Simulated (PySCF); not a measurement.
Here is a job for PySCF.
```python
from pyscf import gto, scf, mp

mol = gto.Mole()
mol.atom = '''
    C    -0.003359   -0.713136    0.730145
    C     0.058079    0.679917    0.791595
    C    -0.058679   -0.807129   -0.661348
    C     0.003381    0.717752   -0.734871
    H    -0.006971   -1.479675    1.514966
    H    -0.487048    1.361164    1.458534
    H     0.486429   -1.492445   -1.324122
    H     0.893770    1.137841   -1.231763
    H    -0.882716    1.208692   -1.170736
'''
mol.basis = 'def2-svp'
mol.charge = -1
mol.spin = 0
mol.verbose = 5
mol.build()

mf = scf.RHF(mol)
mf.kernel()

pt = mp.MP2(mf)
pt.kernel()
print('E(MP2) = %.10f' % pt.e_tot)
mf.analyze()
```

Problem. Give the MP2 correlation energy at the level MP2/def2-SVP run with PySCF.

Solution. -0.5696 Eh

Problem. Predict the total energy from MP2/def2-SVP.

Solution. -154.6693 Eh

Problem. What number of basis functions does MP2/def2-SVP give?

Solution. 81

Problem. Predict the SCF-reference HOMO energy from MP2/def2-SVP.

Solution. -0.19 eV

Problem. Estimate the SCF-reference HOMO-LUMO gap that MP2/def2-SVP returns for this input.

Solution. 10.73 eV. The basis sets this value: the anion's LUMO is unbound, and def2-SVP has no diffuse functions, so the LUMO lies far too high. Diffuse functions would shrink the gap strongly.

Problem. Predict the nuclear repulsion energy from MP2/def2-SVP.

Solution. 106.2474 Eh
